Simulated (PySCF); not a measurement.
# [CF3]− (SMILES F[C-](F)F): CCSD(T)/STO-3G

What is the energy change on altering one bond length of [CF3]− at CCSD(T)/STO-3G? The job is set up through a Python script.

Program for the calculation: PySCF 2.14.0.

8 further runs of the same task are left out: 8 set aside as unsound or not needed.

## (1) The molecule

[CF3]− has 4 atoms, charge -1, and is taken as a singlet. As SMILES, `F[C-](F)F`. The coordinates come from a PBE0-D4/def2-TZVPD relaxation.

Bond lengths: F1–C2 1.420 Å, C2–F3 1.420 Å, C2–F4 1.420 Å. Angles: F1–C2–F3 100.0°, F1–C2–F4 100.0°, F3–C2–F4 100.0°.

## (2) A single-point energy at CCSD(T)/STO-3G

job.py

```python
# F[C-](F)F
from pyscf import gto, scf, cc

mol = gto.M(
    atom='''
F     -2.309434     0.073321     0.627200
C     -0.126045    -0.189917    -0.909903
F      1.266494    -1.954733     0.555013
F      1.169174     2.071329    -0.272499
''',
    basis='sto-3g',
    verbose=3,
    max_memory=1860,
    charge=-1,
    spin=0,
    unit='bohr',
)

calc0 = scf.RHF(mol)
calc0.conv_tol = 1e-10
calc0.kernel()
if not calc0.converged:
    calc0 = calc0.newton().run(calc0.mo_coeff, calc0.mo_occ)

mycc = cc.CCSD(calc0, frozen=4)
mycc.kernel()
e_t = mycc.ccsd_t()
e_final = mycc.e_tot + e_t
print('E(%s) = %.9f' % ('CCSD(T)', e_final))
```

Run with:

```sh
$ OMP_NUM_THREADS=1 python job.py
```

Standard output:

```text
converged SCF energy = -331.316349574566
E(CCSD) = -331.4134372997627  E_corr = -0.09708772519630138
CCSD(T) correction = -0.00290912348127718
E(CCSD(T)) = -331.416346423
```

Wall time 0.74 s (1 thread of Arm Neoverse V2, shared host); peak memory 0.097 GiB.

## (3) The distorted shape at the same level

calc.py

```python
from pyscf import gto, scf, cc

mol = gto.Mole()
mol.atom = '''
F     -4.056101     0.283907     1.856851
C     -0.126045    -0.189917    -0.909903
F      1.266494    -1.954733     0.555013
F      1.169174     2.071329    -0.272499
'''
mol.max_memory = 1860
mol.verbose = 3
mol.basis = 'sto-3g'
mol.unit = 'bohr'
mol.charge = -1
mol.build()

hf = scf.RHF(mol)
hf.conv_tol = 1e-10
hf.kernel()
if not hf.converged:
    hf = hf.newton().run(hf.mo_coeff, hf.mo_occ)

mycc = cc.CCSD(hf, frozen=4)
mycc.kernel()
e_t = mycc.ccsd_t()
e_tot = mycc.e_tot + e_t
print('Final energy', e_tot)
```

Run with:

```sh
$ OMP_NUM_THREADS=1 python calc.py
```

Standard output:

```text
converged SCF energy = -331.088886004969
E(CCSD) = -331.2733752362832  E_corr = -0.1844892313146145
CCSD(T) correction = -0.0119200810037078
Final energy -331.2852953172869
```

Wall time 0.8 s (1 thread of Arm Neoverse V2, shared host); peak memory 0.1 GiB.

## (4) Summary of results

Level: CCSD(T)/STO-3G, 4 core orbitals frozen.

| quantity | value |
| --- | --- |
| first shape: total energy | -331.41635 Eh |
| first shape: HOMO energy (Hartree–Fock orbitals) | 2.70 eV |
| first shape: LUMO energy (Hartree–Fock orbitals) | 25.45 eV |
| first shape: HOMO–LUMO gap (to an unbound level, set by the basis) | 22.74 eV |
| first shape: correlation energy (4 core orbitals frozen) | -100.0 mEh |
| first shape: (T) correction | -2.91 mEh |
| first shape: T1 diagnostic | 0.008 |
| distorted shape: total energy | -331.28530 Eh |
| distorted shape: HOMO energy (Hartree–Fock orbitals) | 4.73 eV |
| distorted shape: LUMO energy (Hartree–Fock orbitals) | 13.31 eV |
| distorted shape: HOMO–LUMO gap (to an unbound level, set by the basis) | 8.57 eV |
| distorted shape: correlation energy (4 core orbitals frozen) | -196.4 mEh |
| distorted shape: (T) correction | -11.92 mEh |
| distorted shape: T1 diagnostic | 0.071 |
| energy change with the F1–C2 bond stretched from 1.420 to 2.556 Å | 3.566 eV |

**Reading.** With the F1–C2 bond stretched from 1.420 to 2.556 Å the energy rises by 3.57 eV (344 kJ/mol). The first shape isn't relaxed at this level, so the change isn't measured from a minimum. The minimal basis adds a large error of its own. The triples (first shape) make up 2.9 % of the correlation energy. The HOMO (first shape) lies at positive energy, 2.70 eV: the electron is unbound at this level or held by a compact basis; values depend on the basis. The T1 diagnostic (distorted shape) of 0.071 is above the customary mark for such species, so a single reference may not serve. The triples (distorted shape) make up 6.1 % of the correlation energy. The HOMO (distorted shape) lies at positive energy, 4.73 eV: the electron is unbound at this level or held by a compact basis; values depend on the basis.
